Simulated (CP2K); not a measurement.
**C3H7N (azetidine) at AM1**

Aim: the energy change on altering one bond length of C3H7N (azetidine) at AM1, from 2 runs. 

The calculation is run with CP2K 2026.2.

5 further runs of the same task are left out: 1 that didn't finish, 4 set aside as unsound or not needed.

## 1. The molecule

The species is C3H7N (11 atoms), meant as a singlet with charge 0. As SMILES, `C1CNC1`. The coordinates come from a PBE0-D4/def2-TZVP relaxation.

Bond lengths: C1–C2 1.537 Å, C2–N3 1.471 Å, C1–C4 1.537 Å, N3–C4 1.471 Å, C1–H5 1.091 Å, C1–H6 1.089 Å, C2–H7 1.099 Å, C2–H8 1.093 Å, N3–H9 1.012 Å, C4–H10 1.099 Å, C4–H11 1.093 Å. Some angles: C1–C2–N3 88.6°, C2–C1–C4 85.6°, C2–N3–C4 90.5°, C1–C4–N3 88.6°, C1–C2–H7 111.6°, C1–C2–H8 118.0°, N3–C2–H7 114.1°, N3–C2–H8 114.9°, C2–C1–H5 112.1°, C2–C1–H6 117.8°.

## 2. A single-point energy at AM1

The input, molecule.pdb:

```
HETATM    1 C    MOL A   1      -0.695   0.476  -0.498  1.00  0.00           C
HETATM    2 C    MOL A   1      -0.594  -0.330   0.807  1.00  0.00           C
HETATM    3 N    MOL A   1       0.648  -0.931   0.296  1.00  0.00           N
HETATM    4 C    MOL A   1       0.803   0.175  -0.662  1.00  0.00           C
HETATM    5 H    MOL A   1      -1.301  -0.032  -1.249  1.00  0.00           H
HETATM    6 H    MOL A   1      -0.999   1.519  -0.428  1.00  0.00           H
HETATM    7 H    MOL A   1      -0.450   0.326   1.677  1.00  0.00           H
HETATM    8 H    MOL A   1      -1.391  -1.043   1.032  1.00  0.00           H
HETATM    9 H    MOL A   1       1.395  -1.042   0.969  1.00  0.00           H
HETATM   10 H    MOL A   1       1.424   1.003  -0.293  1.00  0.00           H
HETATM   11 H    MOL A   1       1.161  -0.121  -1.651  1.00  0.00           H
END
```

The input, mol.inp:

```
&GLOBAL
 PROJECT_NAME mol
 RUN_TYPE ENERGY
 PRINT_LEVEL MEDIUM
&END GLOBAL
&FORCE_EVAL
 METHOD Quickstep
 &DFT
  # Quickstep
  &QS
   METHOD AM1
   EPS_DEFAULT 1.0E-10
   &SE
    &COULOMB
     CUTOFF [angstrom] 50
     RC_RANGE [angstrom] 0
    &END COULOMB
    &EXCHANGE
     CUTOFF [angstrom] 50
     RC_RANGE [angstrom] 0
    &END EXCHANGE
   &END SE
  &END QS
  &POISSON
   PERIODIC NONE
   POISSON_SOLVER ANALYTIC
  &END POISSON
  # self-consistent field
  &SCF
   SCF_GUESS ATOMIC
   EPS_SCF 1.0E-06
   MAX_SCF 30
   &OT
    MINIMIZER DIIS
    PRECONDITIONER FULL_ALL
   &END OT
   &OUTER_SCF
    EPS_SCF 1.0E-06
    MAX_SCF 5
   &END OUTER_SCF
  &END SCF
  # extra output
  &PRINT
   &MOMENTS
    PERIODIC F
    REFERENCE COM
    MAX_MOMENT 1
   &END MOMENTS
   &MO_CUBES
    NLUMO 1
    NHOMO -1
    WRITE_CUBE F
   &END MO_CUBES
   &HIRSHFELD OFF
   &END HIRSHFELD
  &END PRINT
 &END DFT
 # structure
 &SUBSYS
  # box in angstrom
  &CELL
   ABC 10.8 10.6 11.3
   PERIODIC NONE
  &END CELL
  &TOPOLOGY
   COORD_FILE_NAME molecule.pdb
   COORD_FILE_FORMAT PDB
   CONN_FILE_FORMAT OFF
   &CENTER_COORDINATES
   &END CENTER_COORDINATES
  &END TOPOLOGY
 &END SUBSYS
&END FORCE_EVAL
```

Run with:

```
OMP_NUM_THREADS=1 cp2k.psmp -i mol.inp -o mol.out
```

The program printed:

```text
CP2K| version string:                                       CP2K version 2026.2
[...]
 GLOBAL| Method name                                                        CP2K
[...]
 GLOBAL| Run type                                                         ENERGY
[...]
                             - Atoms:                                         11
[...]
                             - Spherical basis functions:                     23
[...]
 Number of electrons:                                                         24
[...]
     1 OT DIIS     0.15E+00    0.0     0.37528697       -19.8147439982 -1.98E+01
[...]
     8 OT DIIS     0.15E+00    0.0     0.00000020       -25.2240621190 -7.25E-11
  *** SCF run converged in     8 steps ***
  Core-core repulsion energy [eV]:                           1682.68697870038636
  Core Hamiltonian energy [eV]:                             -1063.75690055859945
  Two-electron integral energy [eV]:                        -2610.62342976925720
  Electronic energy [eV]:                                   -2369.06861544322828
  Total energy [eV]:                                         -686.38163674284158
  Atomic reference energy [eV]:                               687.57722561033609
  Heat of formation [kcal/mol]:                                27.57093645058356
[...]
 SE_DIPOLE| Moment [Debye]         -0.09905345      -1.43568767      -0.58775856
 SE_DIPOLE| Derivative [a.u.]       0.00000000       0.00000000       0.00000000
 *** WARNING in qs_scf_post_se.F:140 :: Printing of MO cube files not ***
 *** implemented for Semi-Empirical method.                           ***
 ENERGY| Total FORCE_EVAL ( QS ) energy [hartree]            -25.224062119040859
[...]
```

Run time: 0.42 s. Hardware: 1 thread of Arm Neoverse V2, shared host.

## 3. The distorted shape at the same level

The input, molecule.pdb:

```
HETATM    1 C    MOL A   1      -0.576   0.583  -0.532  1.00  0.00           C
HETATM    2 C    MOL A   1      -0.475  -0.223   0.773  1.00  0.00           C
HETATM    3 N    MOL A   1       0.767  -0.824   0.262  1.00  0.00           N
HETATM    4 C    MOL A   1       0.922   0.282  -0.695  1.00  0.00           C
HETATM    5 H    MOL A   1      -1.181   0.075  -1.282  1.00  0.00           H
HETATM    6 H    MOL A   1      -0.880   1.626  -0.462  1.00  0.00           H
HETATM    7 H    MOL A   1      -0.331   0.433   1.643  1.00  0.00           H
HETATM    8 H    MOL A   1      -1.391  -1.043   1.032  1.00  0.00           H
HETATM    9 H    MOL A   1       1.515  -0.935   0.935  1.00  0.00           H
HETATM   10 H    MOL A   1       1.543   1.110  -0.327  1.00  0.00           H
HETATM   11 H    MOL A   1       1.281  -0.014  -1.685  1.00  0.00           H
END
```

The input, gas.inp:

```
&GLOBAL
    PROJECT_NAME gas
    RUN_TYPE ENERGY
    PRINT_LEVEL MEDIUM
&END GLOBAL
&FORCE_EVAL
    METHOD Quickstep
    &DFT
        &QS
            METHOD AM1
            EPS_DEFAULT 1.0E-10
            &SE
                &COULOMB
                    CUTOFF [angstrom] 50
                    RC_RANGE [angstrom] 0
                &END COULOMB
                &EXCHANGE
                    CUTOFF [angstrom] 50
                    RC_RANGE [angstrom] 0
                &END EXCHANGE
            &END SE
        &END QS
        &POISSON
            PERIODIC NONE
            POISSON_SOLVER ANALYTIC
        &END POISSON
        &SCF
            SCF_GUESS ATOMIC
            EPS_SCF 1.0E-06
            MAX_SCF 30
            &OT
                MINIMIZER DIIS
                PRECONDITIONER FULL_ALL
            &END OT
            &OUTER_SCF
                EPS_SCF 1.0E-06
                MAX_SCF 5
            &END OUTER_SCF
        &END SCF
        &PRINT
            &MOMENTS
                PERIODIC F
                REFERENCE COM
                MAX_MOMENT 1
            &END MOMENTS
            &MO_CUBES
                NLUMO 1
                NHOMO -1
                WRITE_CUBE F
            &END MO_CUBES
            &HIRSHFELD OFF
            &END HIRSHFELD
        &END PRINT
    &END DFT
    &SUBSYS
        &CELL
            ABC 10.9 10.7 11.3
            PERIODIC NONE
        &END CELL
        &TOPOLOGY
            COORD_FILE_NAME molecule.pdb
            COORD_FILE_FORMAT PDB
            CONN_FILE_FORMAT OFF
            &CENTER_COORDINATES
            &END CENTER_COORDINATES
        &END TOPOLOGY
    &END SUBSYS
&END FORCE_EVAL
```

Run with:

```
OMP_NUM_THREADS=1 cp2k.psmp -i gas.inp -o gas.out
```

The program printed:

```text
CP2K| version string:                                       CP2K version 2026.2
[...]
 GLOBAL| Method name                                                        CP2K
[...]
 GLOBAL| Run type                                                         ENERGY
[...]
                             - Atoms:                                         11
[...]
                             - Spherical basis functions:                     23
[...]
 Number of electrons:                                                         24
[...]
     1 OT DIIS     0.15E+00    0.0     0.37483385       -19.8571894473 -1.99E+01
[...]
     8 OT DIIS     0.15E+00    0.0     0.00000018       -25.2141214530 -6.33E-11
  *** SCF run converged in     8 steps ***
  Core-core repulsion energy [eV]:                           1674.45045884432693
  Core Hamiltonian energy [eV]:                             -1062.51689785403119
  Two-electron integral energy [eV]:                        -2596.08939690679426
  Electronic energy [eV]:                                   -2360.56159630742832
  Total energy [eV]:                                         -686.11113746310127
  Atomic reference energy [eV]:                               687.57722561033609
  Heat of formation [kcal/mol]:                                33.80879852375524
[...]
 SE_DIPOLE| Moment [Debye]         -0.06195344      -1.40963704      -0.60454781
 SE_DIPOLE| Derivative [a.u.]       0.00000000       0.00000000       0.00000000
 *** WARNING in qs_scf_post_se.F:140 :: Printing of MO cube files not ***
 *** implemented for Semi-Empirical method.                           ***
 ENERGY| Total FORCE_EVAL ( QS ) energy [hartree]            -25.214121452988508
[...]
```

It took 0.44 s on 1 thread of Arm Neoverse V2, shared host.

## 4. Results

At AM1:

```
                                                         quantity          value
                                        first shape: total energy   -25.22406 Eh
                                       first shape: dipole moment         1.55 D
                                   first shape: heat of formation  27.6 kcal/mol
                                    distorted shape: total energy   -25.21412 Eh
                                   distorted shape: dipole moment         1.54 D
                               distorted shape: heat of formation  33.8 kcal/mol
energy change with the C2–H8 bond stretched from 1.093 to 1.256 Å       0.270 eV
```

What this shows: With the C2–H8 bond stretched from 1.093 to 1.256 Å the energy rises by 0.27 eV (6.2 kcal/mol). The first shape isn't relaxed at this level, so the change isn't measured from a minimum.
